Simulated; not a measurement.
Input (PBE0/def2-SVP):

Input:
```yaml
crystal:
  periodic: [false, false, false]
  atoms:
    - {symbol: O, position_ang: [0.16648706, -0.70931098, 0.16521394]}
    - {symbol: C, position_ang: [-0.01381313, 0.67922663, -0.11817932]}
    - {symbol: C, position_ang: [1.43955763, -1.15721352, 0.09942835]}
    - {symbol: C, position_ang: [-1.49052210, 0.99460167, -0.05875851]}
    - {symbol: H, position_ang: [0.54771103, 1.26663251, 0.61598981]}
    - {symbol: H, position_ang: [0.39719059, 0.89500950, -1.11146464]}
    - {symbol: H, position_ang: [2.15719458, -0.59958150, -0.49164286]}
    - {symbol: H, position_ang: [1.54213033, -2.21892541, 0.26244535]}
    - {symbol: H, position_ang: [-2.04086846, 0.40609664, -0.79376212]}
    - {symbol: H, position_ang: [-1.89139743, 0.77281797, 0.93086873]}
    - {symbol: H, position_ang: [-1.65519161, 2.05274955, -0.26908893]}
basis:
  gaussian:
    orbitals: def2-SVP
hamiltonian:
  xc: {name: PBE0}
magnetization: {spin_polarized: true, initial_magnetization: 1}
```

Output:

```
Functional definition: PBE0
integrals: 0.03 GiB planned
1023 factors; their error is unknown
mean field: 0.36 GiB planned
mean field evaluation 1: about -5255.7443 eV, gradient 3.0e1 eV
mean field evaluation 2: about -5255.8757 eV, gradient 3.0e1 eV
mean field evaluation 4: about -5260.2198 eV, gradient 1.6e0 eV
mean field evaluation 8: about -5260.2354 eV, gradient 5.0e-2 eV
mean field evaluation 16: about -5260.2278 eV, gradient 4.1e-5 eV
mean field -5260.22777376 eV, -193.3098051754 hartree, gradient 4.1e-5 eV, S^2 0.753584; 0 other end points of the search recorded, 0 dependent functions left out
reference -5260.22779835 eV, -193.3098060789 hartree; 17, 16 occupied and 74, 75 virtual orbitals, 1023 factors
Total energy: -5260.22779835 eV, -193.3098060789 hartree
```

It need not be the lowest isomer of its formula.
